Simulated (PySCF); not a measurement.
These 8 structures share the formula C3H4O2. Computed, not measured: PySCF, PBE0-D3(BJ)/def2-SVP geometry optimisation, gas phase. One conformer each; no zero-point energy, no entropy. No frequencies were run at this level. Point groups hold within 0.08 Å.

Problem. Order them by energy at this level, lowest first, and give relative energies in kcal/mol.
A. `[CH2:1]=[C:2]([OH:3])[CH:4]=[O:5]` with C1–C2–O3–H 180°, C1–C2–C4–O5 180° (2-hydroxyprop-2-enal)
B. `[O:1]=[CH:2][CH2:3][CH:4]=[O:5]` with O1–C2–C3–C4 11°, C2–C3–C4–O5 144°
C. `[O:1]=[CH:2][C@H:3]1[CH2:4][O:5]1` with O1–C2–C3–C4 137°
D. `[CH3:1][O:2][CH:3]=[C:4]=[O:5]` with C1–O2–C3–C4 0°
E. `[CH2:1]=[CH:2][C:3](=[O:4])[OH:5]` with C1–C2–C3–O4 0°, C2–C3–O5–H 180°
F. `O=C1CCO1` (β–propiolactone)
G. 3-oxetanone (`O=C1COC1`)
H. `[CH2:1]=[CH:2][O:3][CH:4]=[O:5]` with C1–C2–O3–C4 -179°, C2–O3–C4–O5 -1°

Solution. E (0.0), F (5.0), H (14.5), A (15.7), B (17.3), G (30.7), C (36.8), D (46.1).

As drawn, the lowest has an O–H bond and a C(=O)–O unit, which the highest lacks; the highest has cumulated double bonds, which the lowest lacks. Neighbours under 2.5 kcal/mol apart (C=COC=O and C=C(O)C=O; C=C(O)C=O and O=CCC=O) can change places with a better method, another conformer or zero-point energy.

```
      SMILES      E (Eh)  E rel (kcal/mol)  dipole (D)  point group      A, B, C (MHz)
   C=CC(=O)O  -266.67618               0.0        1.40           Cs  11194, 4273, 3093
    O=C1CCO1  -266.66816               5.0        4.08           Cs  12568, 5299, 3916
     C=COC=O  -266.65309              14.5        1.47           Cs  20938, 3185, 2764
   C=C(O)C=O  -266.65123              15.7        1.71           Cs  10370, 4591, 3182
     O=CCC=O  -266.64861              17.3        2.88           C1  15748, 2993, 2617
    O=C1COC1  -266.62724              30.7        0.77          C2v  12348, 4994, 3727
O=C[C@H]1CO1  -266.61749              36.8        2.41           C1  18626, 3279, 3152
     COC=C=O  -266.60277              46.1        0.96           Cs  13326, 3469, 2802
```

Problem. As an exercise, what shares would exp(−E/RT) give at 2000 K from these electronic energies alone (no entropy, no degeneracies)?

Solution. RT = 3.974 kcal/mol: C=CC(=O)O 74.6 %, O=C1CCO1 21.0 %, C=COC=O 1.9 %, C=C(O)C=O 1.5 %, O=CCC=O 1.0 %, O=C1COC1 under 0.1 %, O=C[C@H]1CO1 under 0.1 %, COC=C=O under 0.1 %.

Timing: 8 timed runs behind this (PBE0-D3(BJ)/def2-SVP geometry optimisation; inputs of 9 atoms) took 13 to 71 s of wall time each (median 23 s), on one thread of Arm Neoverse V1 (where recorded). Some hosts were shared with other jobs, which can slow a run.
